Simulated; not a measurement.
Cost and result for the atomization energy of `C/C(F)=C/F` (9 atoms, 8 bonds).

```xyz
9

C    -0.653    0.508   -0.819
C    -0.100    0.043    0.470
F    -0.782    0.459    1.545
C     0.970   -0.719    0.627
F     1.405   -1.096    1.830
H    -0.053    0.136   -1.650
H    -0.667    1.600   -0.859
H    -1.681    0.155   -0.944
H     1.561   -1.086   -0.201
```

The species carries charge 0 and has multiplicity 1. The geometry is a stationary point of PBE0-D4/def2-TZVP. Program: an electronic-structure code. Hardware: A = 2 threads of an AMD EPYC 7R13 on a shared host; B = 2 threads of an AMD EPYC 7R13 on a shared host and a share of an NVIDIA H100 80 GB. Times are those of one run each, without the atoms' runs, and a repeat can differ threefold. Electronic energies, without spin–orbit coupling; frozen cores. CCSD(T)/CBS extrapolates def2-TZVPP and def2-QZVPP, and its time is that of the two runs behind it. T1 = 0.012. B3LYP takes the VWN-RPA correlation (the form of Gaussian; ORCA's B3LYP/G).

CCSD(T)/CBS is a level of theory with its own doubt, some kJ/mol a heavy atom from the limit and from the frozen cores, so smaller differences don't rank the functionals.

| level | functions | wall time |
| --- | --- | --- |
| PBE-D4/def2-TZVPP (with forces) [A] | 211 | 2.4 s |
| PBE0-D4/def2-TZVPP [A] | 211 | 2.6 s |
| B3LYP-D4/def2-TZVPP (with forces) [A] | 211 | 3.5 s |
| r2SCAN-D4/def2-TZVPP (with forces) [A] | 211 | 3.8 s |
| B2PLYP/def2-TZVPP [A] | 211 | 5 s |
| ωB97X-V/def2-TZVPP [A] | 211 | 6 s |
| CCSD(T)/def2-TZVPP [B] | 211 | 6 s |
| ωB97M-V/def2-TZVPP (with forces) [A] | 211 | 8.5 s |
| CCSD(T)/def2-QZVPP [B] | 405 | 18 s |
| CCSD(T)/CBS(def2) | – | 24 s |

**Question.** What atomization energy does each give, and how far from CCSD(T)/CBS? (Estimate.)

**Answer.** Computed: 
| level | atomization (kcal/mol) | difference from CCSD(T)/CBS | per bond |
| --- | --- | --- | --- |
| PBE-D4/def2-TZVPP (with forces) [A] | 909.3 | 34.6 | 4.3 |
| PBE0-D4/def2-TZVPP [A] | 884.9 | 10.2 | 1.3 |
| B3LYP-D4/def2-TZVPP (with forces) [A] | 877.0 | 2.3 | 0.3 |
| r2SCAN-D4/def2-TZVPP (with forces) [A] | 881.9 | 7.2 | 0.9 |
| B2PLYP/def2-TZVPP [A] | 869.2 | -5.5 | -0.7 |
| ωB97X-V/def2-TZVPP [A] | 877.7 | 3.0 | 0.4 |
| CCSD(T)/def2-TZVPP [B] | 853.5 | -21.2 | -2.6 |
| ωB97M-V/def2-TZVPP (with forces) [A] | 879.6 | 4.9 | 0.6 |
| CCSD(T)/def2-QZVPP [B] | 866.1 | -8.6 | -1.1 |
| CCSD(T)/CBS(def2) | 874.7 | 0.0 | 0.0 |

In def2-TZVPP, CCSD(T) changes the Hartree–Fock value by +221.8 kcal/mol (the triples alone add +15.1 kcal/mol) and MP2 changes it by +244.2 kcal/mol; breaking electron pairs costs correlation energy, which Hartree–Fock lacks. From PBE to PBE0 (25 % exact exchange), in def2-TZVPP and without D4, the atomization energy moves by −23.9 kcal/mol: exact exchange takes away binding that semilocal exchange gives to molecules. The D4 term adds +4.9 kcal/mol with B3LYP and +2.5 kcal/mol with PBE0; it sums over pairs of atoms, weighted by their polarisabilities, and B3LYP, whose exchange is more repulsive, gets the larger term.
